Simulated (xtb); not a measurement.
xtb input:

```bash
xtb mol.xyz --gfn 2 --ohess tight --chrg 0 --uhf 0
```
mol.xyz:
```
2

Li    -0.01325500     0.00351473    -0.76688791
F     -0.02883416     0.02545113     0.78299278
```

**Question.** Predict the final energy.

**Answer.** -5.08053 Eh (GFN2-xTB).
